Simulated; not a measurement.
# Molecular dynamics of AlH3O2

The input (input.yaml):

```yaml
crystal:
  periodic: [false, false, false]
  atoms:
    - { symbol: O, position_ang: [-1.123843, -0.634753, -0.68129] }
    - { symbol: Al, position_ang: [0.259497, 0.303165, -0.337035] }
    - { symbol: O, position_ang: [1.184129, 0.080452, 1.091581] }
    - { symbol: H, position_ang: [-2.072853, -0.589277, -0.51863] }
    - { symbol: H, position_ang: [0.835997, 1.358022, -1.365016] }
    - { symbol: H, position_ang: [0.959172, -0.581508, 1.764192] }
magnetization:
  spin_polarized: true
basis:
  gaussian: { orbitals: def2-SVP }
hamiltonian:
  xc: pbe
  dispersion: d4
md:
  timestep: 0.5
  n_steps: 200
  ensemble: nve
  temperature: 100.0
  initial_velocities: maxwell_boltzmann
  seed: 7927
```

Command:

```bash
$ dft run input.yaml --threads 1 --pin off --max-ram 2048MiB --backend cpu --events-out ev --progress --plain --runs-dir out
```

It starts at the highest image of a converged band, a first-order saddle point between two minima.

Output, in part (one step line in 7, the closing report, with atoms numbered from 0):

```
md step     0: t =     0.00 fs  T =   100.0 K  F+E_penalty+E_count = -10728.90244007 eV  E_kin = 0.051704 eV  conserved = -10728.85073607 eV  (25 SCF iters)
md step     7: t =     3.50 fs  T =    78.2 K  F+E_penalty+E_count = -10728.89094801 eV  E_kin = 0.040414 eV  conserved = -10728.85053405 eV  (28 SCF iters)
md step    14: t =     7.00 fs  T =    61.8 K  F+E_penalty+E_count = -10728.88232649 eV  E_kin = 0.031979 eV  conserved = -10728.85034779 eV  (29 SCF iters)
md step    21: t =    10.50 fs  T =    51.8 K  F+E_penalty+E_count = -10728.87713372 eV  E_kin = 0.026788 eV  conserved = -10728.85034588 eV  (29 SCF iters)
md step    28: t =    14.00 fs  T =    51.3 K  F+E_penalty+E_count = -10728.87708099 eV  E_kin = 0.026527 eV  conserved = -10728.85055446 eV  (29 SCF iters)
md step    35: t =    17.50 fs  T =    65.5 K  F+E_penalty+E_count = -10728.88459838 eV  E_kin = 0.033879 eV  conserved = -10728.85071953 eV  (28 SCF iters)
md step    42: t =    21.00 fs  T =    54.5 K  F+E_penalty+E_count = -10728.87875584 eV  E_kin = 0.028196 eV  conserved = -10728.85055985 eV  (29 SCF iters)
md step    49: t =    24.50 fs  T =    61.0 K  F+E_penalty+E_count = -10728.88190566 eV  E_kin = 0.031525 eV  conserved = -10728.85038063 eV  (28 SCF iters)
md step    56: t =    28.00 fs  T =    75.6 K  F+E_penalty+E_count = -10728.88941948 eV  E_kin = 0.039095 eV  conserved = -10728.85032468 eV  (28 SCF iters)
md step    63: t =    31.50 fs  T =   109.2 K  F+E_penalty+E_count = -10728.90698900 eV  E_kin = 0.056460 eV  conserved = -10728.85052931 eV  (28 SCF iters)
md step    70: t =    35.00 fs  T =   154.7 K  F+E_penalty+E_count = -10728.93069100 eV  E_kin = 0.079988 eV  conserved = -10728.85070343 eV  (28 SCF iters)
md step    77: t =    38.50 fs  T =   170.9 K  F+E_penalty+E_count = -10728.93895502 eV  E_kin = 0.088369 eV  conserved = -10728.85058567 eV  (28 SCF iters)
md step    84: t =    42.00 fs  T =   190.1 K  F+E_penalty+E_count = -10728.94871471 eV  E_kin = 0.098303 eV  conserved = -10728.85041206 eV  (28 SCF iters)
md step    91: t =    45.50 fs  T =   204.1 K  F+E_penalty+E_count = -10728.95585636 eV  E_kin = 0.105519 eV  conserved = -10728.85033739 eV  (28 SCF iters)
md step    98: t =    49.00 fs  T =   217.2 K  F+E_penalty+E_count = -10728.96286297 eV  E_kin = 0.112316 eV  conserved = -10728.85054731 eV  (28 SCF iters)
md step   105: t =    52.50 fs  T =   224.5 K  F+E_penalty+E_count = -10728.96678904 eV  E_kin = 0.116069 eV  conserved = -10728.85072035 eV  (28 SCF iters)
md step   112: t =    56.00 fs  T =   189.1 K  F+E_penalty+E_count = -10728.94837487 eV  E_kin = 0.097786 eV  conserved = -10728.85058904 eV  (27 SCF iters)
md step   119: t =    59.50 fs  T =   157.5 K  F+E_penalty+E_count = -10728.93184054 eV  E_kin = 0.081417 eV  conserved = -10728.85042385 eV  (28 SCF iters)
md step   126: t =    63.00 fs  T =   118.1 K  F+E_penalty+E_count = -10728.91137274 eV  E_kin = 0.061071 eV  conserved = -10728.85030219 eV  (28 SCF iters)
md step   133: t =    66.50 fs  T =   114.6 K  F+E_penalty+E_count = -10728.90978279 eV  E_kin = 0.059276 eV  conserved = -10728.85050726 eV  (29 SCF iters)
md step   140: t =    70.00 fs  T =   112.5 K  F+E_penalty+E_count = -10728.90885023 eV  E_kin = 0.058171 eV  conserved = -10728.85067880 eV  (28 SCF iters)
md step   147: t =    73.50 fs  T =   100.0 K  F+E_penalty+E_count = -10728.90236752 eV  E_kin = 0.051728 eV  conserved = -10728.85063955 eV  (28 SCF iters)
md step   154: t =    77.00 fs  T =    93.5 K  F+E_penalty+E_count = -10728.89881368 eV  E_kin = 0.048329 eV  conserved = -10728.85048496 eV  (28 SCF iters)
md step   161: t =    80.50 fs  T =    73.1 K  F+E_penalty+E_count = -10728.88810707 eV  E_kin = 0.037813 eV  conserved = -10728.85029443 eV  (29 SCF iters)
md step   168: t =    84.00 fs  T =    87.4 K  F+E_penalty+E_count = -10728.89562420 eV  E_kin = 0.045181 eV  conserved = -10728.85044362 eV  (29 SCF iters)
md step   175: t =    87.50 fs  T =    96.5 K  F+E_penalty+E_count = -10728.90050466 eV  E_kin = 0.049875 eV  conserved = -10728.85062993 eV  (28 SCF iters)
md step   182: t =    91.00 fs  T =    95.7 K  F+E_penalty+E_count = -10728.90013436 eV  E_kin = 0.049461 eV  conserved = -10728.85067385 eV  (28 SCF iters)
md step   189: t =    94.50 fs  T =    90.8 K  F+E_penalty+E_count = -10728.89748314 eV  E_kin = 0.046949 eV  conserved = -10728.85053387 eV  (28 SCF iters)
md step   196: t =    98.00 fs  T =    72.8 K  F+E_penalty+E_count = -10728.88794694 eV  E_kin = 0.037646 eV  conserved = -10728.85030143 eV  (27 SCF iters)
md step   200: t =   100.00 fs  T =   103.0 K  F+E_penalty+E_count = -10728.90393610 eV  E_kin = 0.053246 eV  conserved = -10728.85068960 eV  (27 SCF iters)
Total energy: -10728.90397122 eV, -394.2799486299 hartree
Atom 0 at    -1.168678    -0.553755    -0.709698 Å, force    -0.210716    -0.186341    -0.077834 eV/Å
Atom 1 at     0.265978     0.258429    -0.327472 Å, force     0.012716    -0.084656     0.021717 eV/Å
Atom 2 at     1.211251     0.108636     1.106326 Å, force    -0.306330    -0.024637     0.079502 eV/Å
Atom 3 at    -1.700492    -1.356212    -0.643619 Å, force     0.138583     0.121333     0.153698 eV/Å
Atom 4 at     0.741218     1.266520    -1.418285 Å, force     0.185118     0.211335    -0.137887 eV/Å
Atom 5 at     0.789265    -0.258524     1.903329 Å, force     0.180630    -0.037034    -0.039195 eV/Å
Dipole moment:    -0.315650    -0.388752     0.256373 e Å
```

All steps were run. The conserved energy stayed within 0.074 meV per atom of its start (net change 0.0077 meV per atom), so the integration is sound. A run of 0.1 ps of so small a system gives no equilibrium averages. The orbitals stay closed-shell, which can raise the energy where a bond breaks towards radicals; this wasn't checked here.

The same pairs are bonded in the first frame and the last. Pairs count as bonded within 1.25 times the sum of covalent radii (0.12 Å more for H–H).

Last frame:

```xyz
6
Properties=species:S:1:pos:R:3
O -1.169 -0.554 -0.710
Al 0.266 0.258 -0.328
O 1.211 0.109 1.106
H -1.700 -1.356 -0.644
H 0.741 1.266 -1.418
H 0.789 -0.259 1.903
```

The run took 6.8 min on 1 thread of Arm Neoverse V1, with other jobs on the host, peak memory 0.11 GiB.
